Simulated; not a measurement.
Molecular dynamics of F₂H₂Si

Input file:

```yaml
crystal:
  periodic: [false, false, false]
  atoms:
    - { symbol: Si, position_ang: [0.19874, -0.053716, -0.393829] }
    - { symbol: F, position_ang: [0.920798, 0.020237, 1.423702] }
    - { symbol: H, position_ang: [1.611862, 0.049641, 0.491557] }
    - { symbol: F, position_ang: [-0.75457, 1.267166, -0.432951] }
    - { symbol: H, position_ang: [-0.79493, -1.177326, -0.252079] }
basis:
  gaussian: { orbitals: def2-SVP }
hamiltonian:
  xc: b3lyp
  dispersion: d4
md:
  timestep: 0.5
  n_steps: 200
  ensemble: nve
  temperature: 100.0
  initial_velocities: maxwell_boltzmann
  seed: 10782
```

Command:

```bash
$ dft run input.yaml --threads 1 --pin off --max-ram 2048MiB --backend cpu --events-out ev --progress --plain --runs-dir out
```

It starts at the highest image of a converged band. Of that band: Neighbouring images differ by up to 1.8 eV, so the band resolves the path poorly. A vibrational analysis at the climbing image gives one clearly imaginary mode, 1212i cm⁻¹: a first-order saddle point.

Output, in part (step lines, the closing report, with atoms numbered from 0):

```
md step     0: t =     0.00 fs  T =   100.0 K  F+E_penalty+E_count = -13337.03312981 eV  E_kin = 0.038778 eV  conserved = -13336.99435181 eV  (23 SCF iters)
md step     1: t =     0.50 fs  T =    98.9 K  F+E_penalty+E_count = -13337.03270603 eV  E_kin = 0.038361 eV  conserved = -13336.99434483 eV  (25 SCF iters)
md step     2: t =     1.00 fs  T =    96.1 K  F+E_penalty+E_count = -13337.03158423 eV  E_kin = 0.037253 eV  conserved = -13336.99433119 eV  (25 SCF iters)
md step     3: t =     1.50 fs  T =    91.9 K  F+E_penalty+E_count = -13337.02996818 eV  E_kin = 0.035655 eV  conserved = -13336.99431283 eV  (25 SCF iters)
md step     4: t =     2.00 fs  T =    87.3 K  F+E_penalty+E_count = -13337.02813575 eV  E_kin = 0.033844 eV  conserved = -13336.99429194 eV  (24 SCF iters)
md step     5: t =     2.50 fs  T =    82.9 K  F+E_penalty+E_count = -13337.02641089 eV  E_kin = 0.032141 eV  conserved = -13336.99427002 eV  (25 SCF iters)
md step     6: t =     3.00 fs  T =    79.7 K  F+E_penalty+E_count = -13337.02513695 eV  E_kin = 0.030888 eV  conserved = -13336.99424858 eV  (25 SCF iters)
md step     7: t =     3.50 fs  T =    78.5 K  F+E_penalty+E_count = -13337.02465198 eV  E_kin = 0.030423 eV  conserved = -13336.99422876 eV  (25 SCF iters)
[... lines left out ...]
Total energy: -13338.84352078 eV, -490.1934579958 hartree
Atom 0 at     0.289594    -0.039514    -0.329647 Å, force    -1.954750    -1.859790     7.100274 eV/Å
Atom 1 at     0.724885    -0.000892     1.385236 Å, force    -0.196518     0.848882    -3.110385 eV/Å
Atom 2 at     1.217100     0.093018    -1.307006 Å, force     2.136186     0.649014    -2.126137 eV/Å
Atom 3 at    -0.721125     1.294746    -0.411329 Å, force     0.779408    -1.995594    -0.271563 eV/Å
Atom 4 at     0.130604    -1.737979     0.075705 Å, force    -0.764326     2.357488    -1.592189 eV/Å
Dipole moment:     0.073425    -0.159762    -0.527065 e Å
```

The steps, from the saved trajectory:

| time (fs) | T (K) | potential energy less start (eV) | conserved less start (meV/atom) |
| --- | --- | --- | --- |
| 0.0 | 100 | 0.000 | 0.00 |
| 3.0 | 80 | 0.008 | 0.02 |
| 6.0 | 128 | -0.011 | 0.04 |
| 9.0 | 411 | -0.120 | 0.09 |
| 12.0 | 1393 | -0.500 | 0.23 |
| 15.0 | 4008 | -1.515 | -0.01 |
| 18.0 | 6876 | -2.631 | -0.70 |
| 21.0 | 7173 | -2.745 | -0.47 |
| 24.0 | 5917 | -2.257 | -0.32 |
| 27.0 | 4185 | -1.585 | -0.20 |
| 30.0 | 3131 | -1.176 | -0.09 |
| 33.0 | 3018 | -1.135 | -0.75 |
| 36.0 | 4307 | -1.634 | -0.59 |
| 39.0 | 5934 | -2.266 | -0.79 |
| 42.0 | 4303 | -1.630 | -0.13 |
| 45.0 | 3421 | -1.288 | 0.07 |
| 48.0 | 4980 | -1.894 | -0.30 |
| 51.0 | 5969 | -2.284 | -1.62 |
| 54.0 | 3602 | -1.356 | 0.36 |
| 57.0 | 4573 | -1.737 | -0.49 |
| 60.0 | 4146 | -1.570 | -0.16 |
| 63.0 | 4122 | -1.560 | -0.10 |
| 66.0 | 4351 | -1.652 | -0.68 |
| 69.0 | 2321 | -0.861 | 0.12 |
| 72.0 | 2476 | -0.922 | -0.07 |
| 75.0 | 5226 | -1.989 | -0.36 |
| 78.0 | 7444 | -2.851 | -0.59 |
| 81.0 | 7597 | -2.911 | -0.77 |
| 84.0 | 4778 | -1.815 | -0.18 |
| 87.0 | 3001 | -1.126 | -0.25 |
| 90.0 | 2357 | -0.878 | -0.48 |
| 93.0 | 836 | -0.283 | 0.53 |
| 96.0 | 3128 | -1.177 | -0.60 |
| 99.0 | 4676 | -1.777 | -0.42 |

All steps were run. The conserved energy stayed within 1.7 meV per atom of its start (net change -0.055 meV per atom), so the integration is sound. The kinetic energy rose, since the run started high on the potential surface and went downhill. A run of 0.1 ps of so small a system gives no equilibrium averages. The orbitals stay closed-shell, which can raise the energy where a bond breaks towards radicals; this wasn't checked here.

Between its relaxed ends the band would form F2–H3 and break Si1–F2, Si1–H3. These pairs go: F2–H3 1.16 → 2.74 Å, Si1–F2 1.96 → 1.77 Å, Si1–H3 1.67 → 1.35 Å. In the last frame they stand as before the step (other bonds may differ from the relaxed reactants and products). These pairs come and go: their bonding changes 6 times, last at 64 of 100 fs, so the outcome isn't settled. It ends as one piece, F2H2Si. Pairs count as bonded within 1.25 times the sum of covalent radii (0.12 Å more for H–H).

Last frame:

```xyz
5
Properties=species:S:1:pos:R:3
Si 0.290 -0.040 -0.330
F 0.725 -0.001 1.385
H 1.217 0.093 -1.307
F -0.721 1.295 -0.411
H 0.131 -1.738 0.076
```

Time of the run: 3.2 min on 1 thread of Arm Neoverse V2, on a shared host, peak memory 0.099 GiB.
